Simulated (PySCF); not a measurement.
**Question.** Write Cartesian coordinates for InChI=1S/C3H7P/c1-3-4-2/h3-4H,1H2,2H3 as optimised with PBE0-D3(BJ)/def2-SVP.

**Answer.** 
```
atom  x, y, z in Å
C1     1.984   -0.177   -0.643
C2     1.004   -0.337    0.251
P3    -0.268    0.885    0.703
C4    -1.804   -0.017    0.178
H5     2.054    0.720   -1.267
H6     2.760   -0.937   -0.782
H7     0.986   -1.253    0.858
H8    -0.122    1.722   -0.445
H9    -1.737   -0.429   -0.839
H10   -2.659    0.673    0.237
H11   -1.992   -0.838    0.886
```

Orientation and origin are arbitrary. Atoms count from 1 in this order. P3 (phosphine phosphorus) is pyramidal (angles 100.5°, 98.1° and 97.0°, sum 295.6°, 0.81 Å off the plane of its three neighbours). The C–P distances run from 1.821 Å (C2–P3, drawn single) to 1.857 Å (P3–C4, drawn single), a spread of 0.036 Å.

Bonds between heavy atoms (Å): C1=C2 1.336, C2–P3 1.821, P3–C4 1.857.

Level of theory: PBE0-D3(BJ)/def2-SVP geometry optimisation, gas phase in PySCF 2.14.0.

Point group: C1 (no symmetry element, even within 0.4 Å). Not checked by PBE0-D3(BJ)/def2-SVP frequencies. The numbers are those of one conformer (C1–C2–P3–C4 118°).

Run time: the PBE0-D3(BJ)/def2-SVP geometry optimisation behind this (11 atoms in its input) took 16 s (wall time) on one thread of Arm Neoverse V1, with a peak memory of 0.38 GiB. The host was shared with other jobs, which can slow a run.
